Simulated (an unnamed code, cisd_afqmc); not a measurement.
Species: OCl, charge 0, doublet. OCl (SMILES Cl[O], doublet).
B3LYP-D3(BJ)/def2-TZVP minimum from the unnamed code:
```
Cl
O 1 1.5797
```
Charge 0, spin multiplicity 2.

Atomisation energy term by term, kcal/mol (programs: unnamed code, cisd_afqmc). Open shells are spin-unrestricted; no spin-orbit coupling. Cores are frozen in correlated methods. Rows without X2C or -DK are non-relativistic. AFQMC is phaseless with a CISD trial state; ± is one standard error, without the phaseless bias. Outlying blocks are dropped, and bars are widened where a walk drifts. Over all cases where full CI ran beside it in this data, AFQMC minus full CI had a median of +0.1 mEh and passed +0.4 mEh in a tenth of the cases. CBS(X,Y): correlation extrapolated as X^-3, Hartree-Fock from the larger set (Q,5: extrapolated as (X+1)exp(-9√X)). A bracket is a step between two methods taken in the basis named. 'core' is core correlation in cc-pwCVTZ (1s frozen past Ne), 'X2C' scalar relativity in cc-pVTZ-DK, both at CCSD(T).

| term | basis | kcal/mol |
|---|---|---|
| Hartree-Fock | CBS(cc-pV(Q+d)Z,cc-pV(5+d)Z) | 6.33 |
| CCSD correlation | CBS(cc-pV(Q+d)Z,cc-pV(5+d)Z) | 51.86 |
| (T) | CBS(cc-pV(Q+d)Z,cc-pV(5+d)Z) | 6.41 |
| CCSDT(Q) - CCSD(T) | cc-pV(Q+d)Z | 0.82 |
| CCSDTQ - CCSDT(Q) | cc-pV(D+d)Z | -0.07 |
| core correlation | cc-pwCVTZ | 0.33 |
| scalar relativity | X2C, cc-pVTZ-DK | -0.21 |
| minus zero-point energy | B3LYP-D3(BJ)/def2-TZVP, harmonic | -1.22 |
| sum: D0 |  | 64.2 |

The step beyond CCSD(T) by other levels: CCSDTQ in cc-pV(D+d)Z 0.75; AFQMC/CISD in cc-pV(D+d)Z 0.62 ± 0.34; CCSDT(Q) in cc-pV(D+d)Z 0.82; AFQMC/CISD in cc-pV(T+d)Z 0.23 ± 0.20; CCSDT(Q) in cc-pV(T+d)Z 0.78; AFQMC/CISD in cc-pV(Q+d)Z 0.60 ± 0.17 kcal/mol.
